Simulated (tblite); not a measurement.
C5H5N.
SMILES: `N#C[C@]12C[C@H]1C2`

Method: GFN2-xTB as coded in tblite; computed harmonic values from a numerical Hessian at the method's own geometry, unscaled. Against measured fundamentals such values can be off by several per cent, at times by over 20.

Harmonic wavenumbers (cm⁻¹): 169.1, 179.1, 442.8, 501.2, 526.9, 650.8, 807.0, 884.6, 891.8, 931.4, 937.6, 999.4, 1068.7, 1072.4, 1096.9, 1102.7, 1185.7, 1283.0, 1443.0, 1459.6, 1541.0, 2371.1, 3028.3, 3029.5, 3070.1, 3071.3, 3180.4.

A = 9083, B = 2893, C = 2499 MHz; mass 79.042 u (most abundant isotopes); point group Cs, symmetry number 1.

Task: Zero-point energy?

Result: ½Σν̃ = 18463 cm⁻¹ = 52.79 kcal/mol.

Task: Give the ideal-gas entropy at 350 K and 1 bar in the rigid-rotor, harmonic-oscillator model (classical rotation).

Result: Translation 39.84, rotation 26.47, vibration 10.81: S = 77.1 cal/(mol K).

Task: And Cp and H(350 K) − H(0)?

Result: Cp = 24.42 cal/(mol K), of which vibrations give 16.47 (their classical limit is 27 R = 53.7); H(350 K) − H(0) = 5.13 kcal/mol without the zero-point energy, 2.35 from vibrations.

Task: What must be added to the electronic energy to get the Gibbs energy at 350 K and 1 bar?

Result: ZPE + [H(350 K) − H(0)] − T·S = 52.79 + 5.13 − 26.99 = 30.93 kcal/mol.

Task: How do the functions run with temperature in this model?

Result: 
```tsv
T (K)	S (cal/(mol K))	Cp (cal/(mol K))	H − H(0) (kcal/mol)	G − H(0) (kcal/mol)	ln q(vib)
100	57.6	10.7	0.89	-4.88	0.17
200	66.3	15.2	2.17	-11.10	0.79
300	73.6	21.3	3.98	-18.10	1.60
500	87.2	32.4	9.42	-34.20	3.62
800	104.9	42.5	20.80	-63.11	7.02
1000	114.9	46.8	29.75	-85.10	9.26
```

q(vib) and H(0) count from the zero-point level.

Hindered rotation and anharmonicity are outside this model.
